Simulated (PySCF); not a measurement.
One of the candidates below gave these computed data.

All candidates are C5H7N.

| technique | computed result |
| --- | --- |
| Couplings | largest of the computed one-bond spin–spin couplings (means over like bonds): 13C–1H +173.7, 13C–1H +172.9, 13C–1H +169.1, 13C–1H +163.7, 13C–1H +163.1, 13C–1H +162.5, 13C–13C +77.5, 13C–13C +76.8 Hz [B3LYP/pcJ-1, spin–dipole term left out] |
| Rotational structure | rotational constants A, B, C: 9.559, 2.249, 1.843 GHz [PBE0-D3(BJ)/def2-SVP] |
| Dipole | 2.07 D [B3LYP/def2-SVPD] |
| UV, first state | lowest singlet excitation: 4.01 eV (309 nm, f = 0.002) [TDDFT B3LYP/def2-SVPD] |
| Valence photoelectron | vertical ionisation energy: 9.20 eV [ΔSCF B3LYP/def2-SVPD] |
| Polarisability | 71.6 au [B3LYP/def2-SVPD] |
| UV, strongest line | among the 10 lowest singlet transitions: S5 at 6.46 eV (192 nm, f = 0.347) [TDDFT B3LYP/def2-SVPD] |
| 1H NMR | chemical shifts (computed TMS as zero) by class: 10.36 (1 H), 7.27 (1 H), 6.27 (1 H), 6.25 (1 H), 5.97 (1 H), 5.81 (1 H), 5.69 (1 H) ppm [GIAO PBE0/pcSseg-1] |
| 13C NMR | chemical shifts (computed TMS as zero) by class: 172.3 (1 C), 145.4 (1 C), 141.6 (1 C), 133.0 (1 C), 127.7 (1 C) ppm [GIAO PBE0/pcSseg-1] |

Gas-phase values; electronic properties from PySCF, density fitting. Levels stand in brackets. One conformer (not necessarily the lowest) at the PBE0-D3(BJ)/def2-SVP geometry, without solvent, vibrations or thermal averaging. Each NMR value is the plain mean over a class of atoms that symmetry, rotation or inversion makes alike.

Question: Which candidate is it?
A. `C/C=C\CC#N`
B. `C=N[C@]12C[C@H]1C2`
C. `N#CCC1CC1`
D. `C=CC(=N)C=C`

Answer: D. It is `C=CC(=N)C=C`. Numbering: `[CH2:1]=[CH:2][C:3](=[NH:4])[CH:5]=[CH2:6]`. Its formula, C5H7N, gives 3 degrees of unsaturation: 0 rings and 3 π bonds in the structure found. 5 carbons fall into 5 classes; from least to most shielded: imine carbon [C3] (172.3 ppm), alkene CH carbon [C2] (145.4 ppm), alkene CH carbon [C5] (141.6 ppm), terminal =CH2 carbon [C6] (133.0 ppm), terminal =CH2 carbon [C1] (127.7 ppm). Hydrogen classes from least to most shielded: 1 H on an imine nitrogen, N4 (10.36 ppm), 1 H on a terminal =CH2 carbon, C6 (7.27 ppm), 1 H on an alkene CH carbon, C2 (6.27 ppm), 1 H on an alkene CH carbon, C5 (6.25 ppm), 1 H on a terminal =CH2 carbon, C1 (5.97 ppm), 1 H on a terminal =CH2 carbon, C6 (5.81 ppm), 1 H on a terminal =CH2 carbon, C1 (5.69 ppm). The couplings run between: +173.7 Hz, terminal =CH2 carbon [C1] and its hydrogen; +172.9 Hz, terminal =CH2 carbon [C6] and its hydrogen; +169.1 Hz, terminal =CH2 carbon [C6] and its hydrogen; +163.7 Hz, terminal =CH2 carbon [C1] and its hydrogen; +163.1 Hz, alkene CH carbon [C2] and its hydrogen; +162.5 Hz, alkene CH carbon [C5] and its hydrogen; +77.5 Hz, terminal =CH2 carbon [C1] and alkene CH carbon [C2]; +76.8 Hz, alkene CH carbon [C5] and terminal =CH2 carbon [C6]. S1 is mainly HOMO−1→LUMO (weight 0.93); the largest Löwdin shares of the orbital it empties are 0.58 on the imine nitrogen, 0.11 on the imine carbon, 0.08 on an alkene CH carbon and 0.07 on the N–H hydrogen, of the orbital it fills 0.20 on the imine nitrogen, 0.18 on the imine carbon, 0.15 on a terminal =CH2 carbon and 0.14 on a terminal =CH2 carbon. The first electron is taken from the HOMO, whose largest Löwdin shares are 0.29 on the imine nitrogen, 0.20 on a terminal =CH2 carbon, 0.17 on an alkene CH carbon and 0.10 on the imine carbon. The optimised geometry has point group C1 and is an asymmetric top.

The others, at the same levels:
- `N#CCC1CC1` fails: it has 4 carbon classes against 5; its computed 13C shifts are 123.7 (1 C), 23.7 (1 C), 9.5 (1 C), 6.8 (2 C) ppm, 1H shifts are 1.80 (2 H), 0.83 (1 H), 0.66 (2 H), 0.17 (2 H) ppm and rotational constant A is 10.975 GHz (against 9.559 GHz).
- `C=N[C@]12C[C@H]1C2` fails: it has 4 carbon classes against 5; its computed 13C shifts are 153.8 (1 C), 39.3 (1 C), 35.0 (2 C), 14.4 (1 C) ppm, 1H shifts are 7.53 (1 H), 7.12 (1 H), 2.11 (2 H), 1.50 (1 H), 1.17 (2 H) ppm and lowest singlet excitation is 4.74 eV (262 nm, f = 0.032) (against 4.01 eV).
- `C/C=C\CC#N` fails: its computed 13C shifts are 138.4 (1 C), 126.9 (1 C), 121.9 (1 C), 16.4 (1 C), 15.0 (1 C) ppm, 1H shifts are 5.88 (1 H), 5.52 (1 H), 2.89 (2 H), 1.76 (3 H) ppm and lowest singlet excitation is 6.67 eV (186 nm, f = 0.045) (against 4.01 eV).

Each candidate is one conformer, not necessarily the lowest. The conformers computed, where there is a choice (atom-mapped SMILES and torsion angles):
- `[CH2:1]=[CH:2][C:3](=[NH:4])[CH:5]=[CH2:6]`: C1–C2–C3–N4 -24°, C2–C3–C5–C6 177°
- `[N:1]#[C:2][CH2:3][CH:4]1[CH2:5][CH2:6]1`: C2–C3–C4–C5 154°
- `[CH2:1]=[N:2][C@:3]12[CH2:4][C@H:5]1[CH2:6]2`: C1–N2–C3–C4 -169°
- `[CH3:1]/[CH:2]=[CH:3]\[CH2:4][C:5]#[N:6]`: C2–C3–C4–C5 -122°

Wall time of the runs with 13 atoms in the input: PBE0/pcSseg-1 NMR shielding (4 runs), 8.4 to 16 s each; B3LYP/pcJ-1 indirect spin-spin coupling, 30 s; PBE0-D3(BJ)/def2-SVP geometry optimisation (2 runs), 33 to 57 s each; TDDFT B3LYP/def2-SVPD (3 runs), 48 s to 2.4 min each. They ran on one thread of Intel Xeon 6975P-C or Intel Xeon Platinum 8375C (where recorded). Each time covers all that its run computed. Some hosts were shared with other jobs, which can slow a run.
